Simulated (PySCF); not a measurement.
# One shape, several levels: triplet C2N2

Wanted: a comparison of 6 runs (UHF/STO-3G, UHF/3-21G, UB3LYP/6-31G*, U-wB97M-V/cc-pVTZ, U-wB97X/cc-pVTZ, UB2PLYP/cc-pVTZ) of triplet C2N2. 

The results are computed with PySCF 2.14.0.

1 further run of the same task is left out (set aside as unsound or not needed). Runs told in other sessions of the task aren't counted.

## Step 1: The system as given

C2N2 has 4 atoms, charge 0, and is taken as a triplet. SMILES of the parent species: `[C-]#[N+][N+]#[C-]`. Geometry: relaxed at GFN2-xTB. That shape belongs to the parent species and isn't relaxed for this state.

Bond lengths: C1–N2 1.168 Å, N2–N3 1.267 Å, N3–C4 1.168 Å. Angles: C1–N2–N3 180.0°, N2–N3–C4 180.0°.

## Step 2: A single-point energy at UHF/STO-3G (run 1)

File input.xyz:

```xyz
4

C     -0.609790     1.674090     0.264450
N     -0.214360     0.588630     0.092920
N      0.214160    -0.588700    -0.093000
C      0.609980    -1.674030    -0.264370
```

File input.py:

```python
from pyscf import gto

molecule = gto.M(
    atom='input.xyz',
    verbose=3,
    basis='sto-3g',
    max_memory=1860,
    spin=2,
)

calc0 = molecule.UHF()
calc0.conv_tol = 1e-10
calc0.kernel()
if not calc0.converged:
    calc0 = calc0.newton().run(calc0.mo_coeff, calc0.mo_occ)

etot = calc0.e_tot
print('E = %.10f Eh' % etot)
```

Run with:

```
$ OMP_NUM_THREADS=1 python input.py
```

The program printed:

```text
WARN: HOMO 0.145940567788701 >= LUMO -0.245360484146187

converged SCF energy = -181.843732130455  <S^2> = 2.0044823  2S+1 = 3.0029867
E = -181.8437321305 Eh
```

Run time: 0.66 s. Hardware: 1 thread of Arm Neoverse V2, shared host; peak memory 0.12 GiB.

## Step 3: The energy at UHF/3-21G (run 2)

File geometry.xyz:

```xyz
4

C     -0.609790     1.674090     0.264450
N     -0.214360     0.588630     0.092920
N      0.214160    -0.588700    -0.093000
C      0.609980    -1.674030    -0.264370
```

File run.py:

```python
from pyscf import gto

mol = gto.M(
    atom='geometry.xyz',
    basis='3-21g',
    verbose=3,
    max_memory=1860,
    spin=2,
)

myscf = mol.UHF()
myscf.conv_tol = 1e-10
myscf.kernel()
if not myscf.converged:
    myscf = myscf.newton().run(myscf.mo_coeff, myscf.mo_occ)

energy = myscf.e_tot
print(f'total energy: {energy:.8f} hartree')
```

Run with:

```
$ OMP_NUM_THREADS=1 python run.py
```

The program printed:

```text
WARN: HOMO 0.0493635263407957 >= LUMO -0.292458247049077

converged SCF energy = -183.217139241105  <S^2> = 2.0075499  2S+1 = 3.0050291
total energy: -183.21713924 hartree
```

It took 0.72 s on 1 thread of Arm Neoverse V2, shared host; peak memory 0.12 GiB.

Runs 3 to 4 aren't shown in full; the table further down has their settings and results.

## Step 4: The energy at U-wB97X/cc-pVTZ (run 5)

File input.py:

```python
from pyscf import gto, dft

mol = gto.Mole()
mol.atom = '''
C     -1.152336     3.163572     0.499738
N     -0.405082     1.112349     0.175593
N      0.404704    -1.112482    -0.175745
C      1.152695    -3.163458    -0.499587
'''
mol.unit = 'bohr'
mol.verbose = 4
mol.basis = 'cc-pvtz'
mol.spin = 2
mol.max_memory = 1860
mol.build()

calc0 = dft.UKS(mol, xc='wb97x')
calc0.conv_tol = 1e-10
calc0.grids.level = 5
calc0.kernel()
if not calc0.converged:
    calc0 = calc0.newton().run(calc0.mo_coeff, calc0.mo_occ)

energy = calc0.e_tot
print(f'total energy: {energy:.8f} hartree')
```

Run with:

```
$ OMP_NUM_THREADS=1 python input.py
```

The program printed:

```text
PySCF version 2.14.0

[... 50 lines left out ...]
[... the frontier-level lines of each cycle are left out ...]
[... 3 lines left out ...]
[... 84 lines left out ...]
converged SCF energy = -185.318332034295  <S^2> = 2.0312016  2S+1 = 3.0207294
total energy: -185.31833203 hartree
```

Wall time 68 s (1 thread of Arm Neoverse V2, shared host); peak memory 0.66 GiB.

## Step 5: The energy at UB2PLYP/cc-pVTZ (run 6)

File calc.py:

```python
from pyscf import gto, dft, mp

mol = gto.M(
    atom='''
C     -1.152336     3.163572     0.499738
N     -0.405082     1.112349     0.175593
N      0.404704    -1.112482    -0.175745
C      1.152695    -3.163458    -0.499587
''',
    charge=0,
    verbose=3,
    basis='cc-pvtz',
    unit='bohr',
    max_memory=1860,
    spin=2,
)

mf = dft.UKS(mol, xc='0.53*HF + 0.47*B88, 0.73*LYP')
mf.grids.level = 5
mf.conv_tol = 1e-10
mf.kernel()
if not mf.converged:
    mf = mf.newton().run(mf.mo_coeff, mf.mo_occ)

pt = mp.MP2(mf, frozen=4).run()
e_tot = mf.e_tot + 0.27 * pt.e_corr
print('PT2 part  %.8f' % (0.27 * pt.e_corr))
print('E = %.10f Eh' % e_tot)
```

Run with:

```
$ OMP_NUM_THREADS=1 python calc.py
```

The program printed:

```text
WARN: HOMO -0.0337269802453024 >= LUMO -0.319524159877904

WARN: HOMO -0.221138062403709 >= LUMO -0.317830002310712

WARN: HOMO -0.20667313184204 >= LUMO -0.237361993626747

WARN: HOMO -0.198599077397425 >= LUMO -0.217423015209768

WARN: HOMO -0.204434689549025 >= LUMO -0.219820247370482

WARN: HOMO -0.205186053650223 >= LUMO -0.219179086733192

WARN: HOMO -0.205626244168881 >= LUMO -0.219154895958685

WARN: HOMO -0.205686376490403 >= LUMO -0.219148426406976

WARN: HOMO -0.205701131619369 >= LUMO -0.219149620605293

WARN: HOMO -0.205715684669167 >= LUMO -0.219120626337872

WARN: HOMO -0.205670101451272 >= LUMO -0.219132277353962

WARN: HOMO -0.205681752027045 >= LUMO -0.219140754842122

WARN: HOMO -0.205674021945176 >= LUMO -0.219130628793536

WARN: HOMO -0.205678448969147 >= LUMO -0.219132830555012

WARN: HOMO -0.205678013052593 >= LUMO -0.219132272517454

WARN: HOMO -0.20567780484012 >= LUMO -0.219132181502626

converged SCF energy = -185.041824508165  <S^2> = 2.0093024  2S+1 = 3.0061952
E(UMP2) = -185.814184578525  E_corr = -0.772360070360321
E(SCS-UMP2) = -185.79267130617  E_corr = -0.750846798004757
PT2 part  -0.20853722
E = -185.2503617272 Eh
```

It took 41 s on 1 thread of Arm Neoverse V2, shared host; peak memory 0.66 GiB.

## Step 6: All runs side by side

```
run                                level  integration grid  nlc grid  energy (Eh)  dipole moment (D)  HOMO energy (eV)  LUMO energy (eV)  wall time
  1                           UHF/STO-3G                 –         –  -181.843732               0.00             -4.29             -0.52     0.66 s
  2                            UHF/3-21G                 –         –  -183.217139               0.00             -6.59             -3.04     0.72 s
  3  UB3LYP/6-31G* (spherical functions)                 5         –  -185.322339               0.00             -4.23                 –       22 s
  4                    U-wB97M-V/cc-pVTZ                 5         1  -185.337640               0.00             -6.37             -5.50    2.3 min
  5                      U-wB97X/cc-pVTZ                 5         –  -185.318332               0.00             -6.36             -5.81       68 s
  6                      UB2PLYP/cc-pVTZ                 5         –  -185.250362               0.00             -5.60                 –       41 s
```

## Step 7: What came out

| quantity | value |
| --- | --- |
| run 6: total energy | -185.25036 Eh |
| run 6: dipole moment (SCF part) | 0.00 D |
| run 6: HOMO energy (SCF part's orbitals) (highest over α and β) | -5.60 eV |
| run 6: ⟨S²⟩ | 2.009 |

Totals of different functionals can't be ranked against each other. In run 1 the basis is minimal, so the values are rough. All runs together took 4.6 min, the longest 2.3 min.
